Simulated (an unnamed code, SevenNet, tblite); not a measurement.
**How well does each level of theory give the enthalpy of formation of fluorite CaF2?**

Reference value: -4.242 eV/atom (measured, 298 K, copied from a table, unchecked, no zero-point or thermal correction, our sources range from -4.242 to -4.210; as tabulated in the CRC Handbook).

What do GFN1-xTB, SevenNet-0, PBE, r²SCAN, HSE06 give, and how far is each from the reference?


| level (code) | value (eV/atom) | difference (eV/atom) |
|---|---|---|
| GFN1-xTB (tblite) | -1.720 ± 0.03 | +2.522 |
| SevenNet-0 | -3.902 | +0.340 |
| PBE (unnamed code) | -3.919 | +0.323 |
| r²SCAN (unnamed code) | -4.244 | -0.002 |
| HSE06 (unnamed code) | -4.080 | +0.162 |

Leaving aside SevenNet-0 (doubt noted below): Of the ranked levels r²SCAN (-0.002 eV/atom) comes nearest. Among them GFN1-xTB (+2.522 eV/atom) misses by most. Within 0.2 eV/atom: r²SCAN, HSE06.

The reference isn't brought to a static lattice, while the calculations are for one, so the differences are not the levels' errors alone.  A ± on a computed value is a rough bar: the spread of its extrapolation, a floor set from checks against published values, or a statistical error. PBE, r²SCAN, HSE06: a second code gives values lower by about 0.08 eV per F atom, so r²SCAN's near-zero difference is closer than the calculation can vouch for. GFN1-xTB: the method was fitted mainly to molecules, and its relaxed cell of the reference metal Ca lies far from the real one. GFN1-xTB: the run uses a supercell at the zone centre in place of a k mesh. SevenNet-0: a reference is a gas molecule, outside the model's training data. HSE06: exact exchange on metals is sensitive to the k mesh and can open a false gap. CaF2 is taken at each level's own relaxed cell. The unnamed code's density-functional and Hartree–Fock values are scalar-relativistic unless marked +SOC, with PAW data made under PBE.

Machine-learned potentials (SevenNet-0) are trained on DFT data: a solid inside that data is no test of them.

Differences are worked out from the printed values.

The unnamed code is a first-principles code.
